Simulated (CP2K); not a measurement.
# AM1 run of [NH2]− (SMILES [NH2-])

Aim: the vertical singlet–triplet gap of [NH2]− at AM1, from 2 runs. 

The results are computed with CP2K 2026.2.

4 further runs of the same task are left out: 4 set aside as unsound or not needed.

### Step 1. Starting point

The species is [NH2]− (3 atoms), meant as a singlet with charge -1. SMILES: `[NH2-]`. The coordinates come from a PBE0-D4/def2-TZVPD relaxation.

Bond lengths: N1–H2 1.027 Å, N1–H3 1.027 Å. Angles: H2–N1–H3 101.8°.

### Step 2. The energy at AM1

calc.inp reads:

```
&GLOBAL
    PROJECT_NAME calc
    RUN_TYPE ENERGY
    PRINT_LEVEL MEDIUM
&END GLOBAL

&FORCE_EVAL
    METHOD QS
    &DFT
        CHARGE -1
        ! Quickstep
        &QS
            METHOD AM1
            EPS_DEFAULT 1.0E-10
            &SE
                &COULOMB
                    CUTOFF [angstrom] 50
                    RC_RANGE [angstrom] 0
                &END COULOMB
                &EXCHANGE
                    CUTOFF [angstrom] 50
                    RC_RANGE [angstrom] 0
                &END EXCHANGE
            &END SE
        &END QS
        &POISSON
            PERIODIC NONE
            POISSON_SOLVER ANALYTIC
        &END POISSON
        &SCF
            SCF_GUESS ATOMIC
            EPS_SCF 1.0E-06
            MAX_SCF 150
            ADDED_MOS 4
            &DIAGONALIZATION
                ALGORITHM STANDARD
            &END DIAGONALIZATION
            &MIXING
                METHOD DIRECT_P_MIXING
                ALPHA 0.4
            &END MIXING
        &END SCF
        &PRINT
            &MOMENTS
                PERIODIC F
                REFERENCE COM
                MAX_MOMENT 1
            &END MOMENTS
            &MO ON
                ENERGIES T
                OCCUPATION_NUMBERS T
                NDIGITS 6
                &EACH
                    QS_SCF 0
                &END EACH
                ADD_LAST NUMERIC
            &END MO
            &HIRSHFELD OFF
            &END HIRSHFELD
        &END PRINT
    &END DFT
    ! atoms, cell and kinds
    &SUBSYS
        ! box in angstrom
        &CELL
            ABC 16.8 17.4 16.5
            PERIODIC NONE
        &END CELL
        &COORD
            N      0.342200    -0.203000     0.168700
            H      0.125500     0.801200     0.156000
            H     -0.467700    -0.598200    -0.324700
        &END COORD
        &TOPOLOGY
            &CENTER_COORDINATES
            &END CENTER_COORDINATES
        &END TOPOLOGY
    &END SUBSYS
&END FORCE_EVAL
```

On the command line:

```bash
$ OMP_NUM_THREADS=1 cp2k.psmp -i calc.inp -o calc.out
```

The log of the run:

```text
CP2K| version string:                                       CP2K version 2026.2
[...]
 GLOBAL| Method name                                                        CP2K
[...]
 GLOBAL| Run type                                                         ENERGY
[...]
 *** WARNING in qs_environment.F:2210 :: More added MOs requested than     ***
 *** available. The full set of unoccupied MOs will be used. Use           ***
 *** 'ADDED_MOS -1' to always use all available MOs and to get rid of this ***
[...]
                             - Atoms:                                          3
[...]
                             - Spherical basis functions:                      6
[...]
 Number of electrons:                                                          8
[...]
     1 P_Mix/Diag. 0.40E+00    0.0     0.90704380        -6.9339404006 -6.93E+00
[...]
    12 DIIS/Diag.  0.72E-08    0.0     0.00000003        -8.5378420006 -2.78E-08
  *** SCF run converged in    12 steps ***
  Core-core repulsion energy [eV]:                            114.57629201513581
  Core Hamiltonian energy [eV]:                              -411.40390317575691
  Two-electron integral energy [eV]:                          129.00223035276912
  Electronic energy [eV]:                                    -346.90278799937232
  Total energy [eV]:                                         -232.32649598423654
  Atomic reference energy [eV]:                               234.61945315095912
  Heat of formation [kcal/mol]:                                52.87685260912453
[...]
 SE_DIPOLE| Moment [Debye]          1.04885637      -0.62224101       0.51706800
 SE_DIPOLE| Derivative [a.u.]       0.00000000       0.00000000       0.00000000
 ENERGY| Total FORCE_EVAL ( QS ) energy [hartree]             -8.537842000573592
[...]
```

It took 0.22 s on 1 thread of Arm Neoverse V2, shared host.

### Step 3. The triplet

run.inp reads:

```
&GLOBAL
 PROJECT run
 RUN_TYPE ENERGY
 PRINT_LEVEL MEDIUM
&END GLOBAL

&FORCE_EVAL
 METHOD QS
 &DFT
  CHARGE -1
  MULTIPLICITY 3
  UKS T
  &QS
   METHOD AM1
   EPS_DEFAULT 1.0E-10
   &SE
    &COULOMB
     CUTOFF [angstrom] 50
     RC_RANGE [angstrom] 0
    &END COULOMB
    &EXCHANGE
     CUTOFF [angstrom] 50
     RC_RANGE [angstrom] 0
    &END EXCHANGE
   &END SE
  &END QS
  &POISSON
   PERIODIC NONE
   POISSON_SOLVER ANALYTIC
  &END POISSON
  &SCF
   SCF_GUESS ATOMIC
   EPS_SCF 1.0E-06
   MAX_SCF 100
   &DIAGONALIZATION
    ALGORITHM STANDARD
   &END DIAGONALIZATION
   &MIXING
    METHOD DIRECT_P_MIXING
    ALPHA 0.4
   &END MIXING
  &END SCF
  &PRINT
   &MOMENTS
    PERIODIC F
    REFERENCE COM
    MAX_MOMENT 1
   &END MOMENTS
   &MO ON
    ENERGIES T
    OCCUPATION_NUMBERS T
    NDIGITS 6
    &EACH
     QS_SCF 0
    &END EACH
    ADD_LAST NUMERIC
   &END MO
   &HIRSHFELD OFF
   &END HIRSHFELD
  &END PRINT
 &END DFT
 &SUBSYS
  &CELL
   ABC [angstrom] 16.8 17.4 16.5
   PERIODIC NONE
  &END CELL
  &COORD
   N      0.342200    -0.203000     0.168700
   H      0.125500     0.801200     0.156000
   H     -0.467700    -0.598200    -0.324700
  &END COORD
  &TOPOLOGY
   &CENTER_COORDINATES
   &END CENTER_COORDINATES
  &END TOPOLOGY
 &END SUBSYS
&END FORCE_EVAL
```

On the command line:

```bash
$ OMP_NUM_THREADS=1 cp2k.psmp run.inp > run.out
```

The log of the run:

```text
CP2K| version string:                                       CP2K version 2026.2
[...]
 GLOBAL| Method name                                                        CP2K
[...]
 GLOBAL| Run type                                                         ENERGY
[...]
                             - Atoms:                                          3
[...]
                             - Spherical basis functions:                      6
[...]
 Number of electrons:                                                          5
[...]
     1 P_Mix/Diag. 0.40E+00    0.0     0.55808428        -6.9339404006 -6.93E+00
[...]
    14 DIIS/Diag.  0.47E-06    0.0     0.00000063        -8.4178558124 -7.37E-11
  *** SCF run converged in    14 steps ***
  Core-core repulsion energy [eV]:                            114.57629201513581
  Core Hamiltonian energy [eV]:                              -388.45349880856884
  Two-electron integral energy [eV]:                           89.63140206458816
  Electronic energy [eV]:                                    -343.63779777627474
  Total energy [eV]:                                         -229.06150576113893
  Atomic reference energy [eV]:                               234.61945315095912
  Heat of formation [kcal/mol]:                               128.16932178495844
[...]
 SE_DIPOLE| Moment [Debye]         -0.36480102       0.21611786      -0.17987312
 SE_DIPOLE| Derivative [a.u.]       0.00000000       0.00000000       0.00000000
 ENERGY| Total FORCE_EVAL ( QS ) energy [hartree]             -8.417855812428627
[...]
```

It took 0.22 s on 1 thread of Arm Neoverse V2, shared host.

### Step 4. Summary of results

Level: AM1.

| quantity | value |
| --- | --- |
| singlet: total energy | -8.53784 Eh |
| singlet: HOMO energy | 0.25 eV |
| singlet: LUMO energy | 14.18 eV |
| singlet: HOMO–LUMO gap | 13.92 eV |
| singlet: heat of formation | 52.9 kcal/mol |
| triplet: total energy | -8.41786 Eh |
| triplet: HOMO energy (highest over α and β) | 3.76 eV |
| triplet: heat of formation | 128.2 kcal/mol |
| vertical energy of the triplet above the singlet | 3.265 eV |

What this shows: At this shape the triplet lies 3.26 eV (75 kcal/mol) above the singlet. The HOMO (singlet) lies at positive energy, 0.25 eV: the electron is unbound at this level or held by a compact basis; values depend on the basis. The HOMO (triplet) lies at positive energy, 3.76 eV: the electron is unbound at this level or held by a compact basis; values depend on the basis.
